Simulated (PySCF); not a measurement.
## Calibrating a computed gas-phase acidity (ΔG)

Computed at ωB97X-D3(BJ)/ma-def2-TZVP // PBE0-D3(BJ)/ma-def2-SVP with PySCF (density fitting, grid level 2). The prefix ma- adds one diffuse s and one diffuse p function on all atoms but H. Zero-point and thermal terms (298.15 K, 1 bar) come from unscaled PBE0-D3(BJ)/ma-def2-SVP harmonic frequencies, with soft modes damped to free rotors in the entropy.

```json
{"molecule": "cyanoacetic acid, `N#CCC(=O)O` (C3H3NO2)", "computed / kJ/mol": "1351", "measured / kJ/mol": "1354"}
{"molecule": "`c1c[nH]cn1` (C3H4N2)", "computed / kJ/mol": "1445", "measured / kJ/mol": "?"}
{"molecule": "pyrazole, `c1cn[nH]c1` (C3H4N2)", "computed / kJ/mol": "1466", "measured / kJ/mol": "1449"}
{"molecule": "`CNC=O` (C2H5NO)", "computed / kJ/mol": "1496", "measured / kJ/mol": "1479"}
{"molecule": "N-methylacetamide, `CNC(C)=O` (C3H7NO)", "computed / kJ/mol": "1502", "measured / kJ/mol": "1483"}
{"molecule": "methoxyacetonitrile, `COCC#N` (C3H5NO)", "computed / kJ/mol": "1540", "measured / kJ/mol": "1524"}
{"molecule": "N,N-dimethylformamide, `CN(C)C=O` (C3H7NO)", "computed / kJ/mol": "1635", "measured / kJ/mol": "1640"}
{"molecule": "`CNC` (C2H7N)", "computed / kJ/mol": "1636", "measured / kJ/mol": "1626"}
```

Question: Fit a straight line to the complete rows and predict the measured value of imidazole, `c1c[nH]cn1` (C3H4N2).

Answer: measured = -13.1 + 1.002·computed (7 points, rms 9 kJ/mol, correlation 0.995). At 1445 this gives 1435 kJ/mol; the measured value is 1434 kJ/mol, so the fit is off by 1.

Measured values: NIST Chemistry WebBook, evaluated or the median of agreeing entries.

(imidazole) Run with `OMP_NUM_THREADS=1 python redox_run.py task.json out` on 1 thread of Intel Xeon Platinum 8259CL @ 2.50GHz, a shared host. Structures, frequencies and single points: 11 min of wall time.
